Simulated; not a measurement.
# C4H8F2: the cost of one run

Computed with an electronic-structure code, Gaussian basis. Level: the settings change from run to run.

## (1) The molecule

An earlier PBE0-D4 in a triple-zeta def2 set relaxation fixed the geometry.

SMILES `C[C@@H](F)[C@@H](C)F`, 14 atoms, charge 0, spin multiplicity 1.

Atoms are counted from 1 here; the program's logs count them from 0.

Bond lengths: C1–C2 1.506 Å, C1–H7 1.090 Å, C1–H8 1.091 Å, C1–H9 1.092 Å, C2–F3 1.389 Å, C2–C4 1.516 Å, C2–H10 1.098 Å, C4–C5 1.506 Å, C4–F6 1.389 Å, C4–H11 1.098 Å, C5–H12 1.092 Å, C5–H13 1.090 Å, C5–H14 1.091 Å. Angles: C2–C1–H7 110.3°, C2–C1–H8 110.0°, C2–C1–H9 110.3°, H7–C1–H8 109.1°, H7–C1–H9 108.6°, H8–C1–H9 108.5°, C1–C2–F3 108.8°, C1–C2–C4 113.7°, C1–C2–H10 110.7°, F3–C2–C4 109.5°, F3–C2–H10 106.6°, C4–C2–H10 107.3°, C2–C4–C5 113.7°, C2–C4–F6 109.5°, C2–C4–H11 107.3°, C5–C4–F6 108.8°, C5–C4–H11 110.7°, F6–C4–H11 106.6° and more.

As a file:

```xyz
14
C4H8F2
C    -1.71599    0.89696   -0.04667
C    -0.21932    0.72709   -0.04792
F     0.29815    1.31542    1.09899
C     0.23052   -0.71846   -0.12103
C     1.71202   -0.90322    0.07871
F    -0.44579   -1.46269    0.83710
H    -2.15454    0.37773    0.80566
H    -1.97184    1.95564    0.00960
H    -2.14451    0.48533   -0.96338
H     0.23036    1.25197   -0.90055
H    -0.08103   -1.10778   -1.09880
H     2.26801   -0.36638   -0.69337
H     2.01264   -0.51945    1.05377
H     1.96833   -1.96146    0.01670
```

## (2) RPBE/pcseg-2

Options: charge -1, multiplicity 2, coordinates scaled by 0.96.

File in.yaml:

```yaml
crystal:
  periodic: [false, false, false]
  atoms:
    - {symbol: C, position_ang: [-1.647348, 0.861084, -0.044799]}
    - {symbol: C, position_ang: [-0.210548, 0.698009, -0.046004]}
    - {symbol: F, position_ang: [0.286222, 1.262800, 1.055027]}
    - {symbol: C, position_ang: [0.221303, -0.689724, -0.116190]}
    - {symbol: C, position_ang: [1.643541, -0.867091, 0.075562]}
    - {symbol: F, position_ang: [-0.427963, -1.404182, 0.803618]}
    - {symbol: H, position_ang: [-2.068362, 0.362619, 0.773430]}
    - {symbol: H, position_ang: [-1.892970, 1.877414, 0.009214]}
    - {symbol: H, position_ang: [-2.058727, 0.465915, -0.924843]}
    - {symbol: H, position_ang: [0.221148, 1.201892, -0.864523]}
    - {symbol: H, position_ang: [-0.077793, -1.063470, -1.054852]}
    - {symbol: H, position_ang: [2.177284, -0.351723, -0.665640]}
    - {symbol: H, position_ang: [1.932134, -0.498667, 1.011615]}
    - {symbol: H, position_ang: [1.889601, -1.883005, 0.016033]}
basis:
  gaussian: {orbitals: pcseg-2}
total_charge: -1
magnetization: {spin_polarized: true, initial_magnetization: 1}
hamiltonian: {xc: {name: RPBE}}
```

Run with:

```bash
> dft run in.yaml --threads 4 --pin off --events-out ev --progress --plain --max-ram 11315MiB
```

What time and memory should one allow on 4 threads of AMD EPYC 7R32, shared host?

About 12 s, with a peak of 1.1 GiB.
